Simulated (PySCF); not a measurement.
Molecule: `C#CCCC`, C5H8.

Numbering as in the mapped SMILES `[CH:1]#[C:2][CH2:3][CH2:4][CH3:5]` (H(Xn): hydrogen on atom n).

Geometry PBE0-D3(BJ)/def2-SVP throughout; GIAO in PySCF 2.14.0 with density-fitted response routines, gas phase, one conformer, non-relativistic; equivalent atoms averaged; functional PBE0.

Task: How do the absolute shieldings σ depend on the basis set? (ppm; last column core-seconds on shared hosts with different chips, so compare them loosely)

Result: 
```csv
basis set,functions,C1,C2,C4,C3,C5,H(C1),H(C3),H(C4),H(C5),core-s
STO-3G,33,169.3,171.4,209.0,210.3,214.5,30.31,31.32,31.56,31.87,1.7
6-31G,61,131.9,119.6,175.1,177.2,183.3,30.72,30.48,30.89,31.58,3.1
pcSseg-0,61,113.1,103.4,169.0,171.4,176.0,30.81,30.97,31.38,31.80,3.5
6-31G*,86,129.2,118.7,170.1,172.8,178.6,30.39,29.96,30.31,31.06,4.2
def2-SVP,110,125.7,113.0,169.6,172.9,178.5,29.86,29.52,30.00,30.56,5.2
cc-pVDZ,110,128.3,115.7,169.9,173.3,180.3,29.74,29.34,29.82,30.45,7.7
pcSseg-1,125,110.6,97.1,158.0,161.4,168.3,29.48,29.30,29.81,30.34,12
"6-311+G(2d,p)",183,115.3,98.9,160.0,163.7,171.3,29.85,29.45,29.93,30.64,11
aug-cc-pVDZ,187,130.0,113.9,168.0,171.7,179.7,29.70,29.26,29.76,30.43,16
def2-TZVP,203,115.9,99.2,159.4,162.9,170.7,29.83,29.41,29.89,30.60,14
IGLO-III,255,110.8,94.3,156.2,159.7,167.6,29.70,29.26,29.78,30.48,24
cc-pVTZ,262,116.1,100.6,160.5,163.9,171.4,29.71,29.21,29.71,30.40,26
pcSseg-2,292,110.1,93.5,156.2,159.7,167.6,29.62,29.16,29.66,30.34,34
```

Task: Which nucleus moves most, in ppm?

Result: C2 (alkyne carbon): from 93.5 ppm with pcSseg-2 to 171.4 ppm with STO-3G. The smallest spread is 1.33 ppm, at H(C1). Proton shifts span only some 12 ppm, so a few tenths of a ppm matter as much there as several ppm in carbon.

Task: Taking the largest basis, pcSseg-2 (292 functions), as the yardstick, rank the others by their worst heavy-atom deviation.

Result: IGLO-III 0.8 ppm (255 functions), pcSseg-1 3.6 ppm (125 functions), 6-311+G(2d,p) 5.4 ppm (183 functions), def2-TZVP 5.8 ppm (203 functions), cc-pVTZ 7.1 ppm (262 functions), pcSseg-0 12.9 ppm (61 functions), def2-SVP 19.5 ppm (110 functions), aug-cc-pVDZ 20.4 ppm (187 functions), cc-pVDZ 22.2 ppm (110 functions), 6-31G* 25.2 ppm (86 functions), 6-31G 26.1 ppm (61 functions), STO-3G 77.9 ppm (33 functions).

A small basis that lands close on one nucleus may do so by chance; judge by the trend and by all nuclei.

Hardware used for the timed runs behind this: one thread of Arm Neoverse V1 or Intel Xeon 6975P-C (where recorded). Some machines were shared with other jobs.
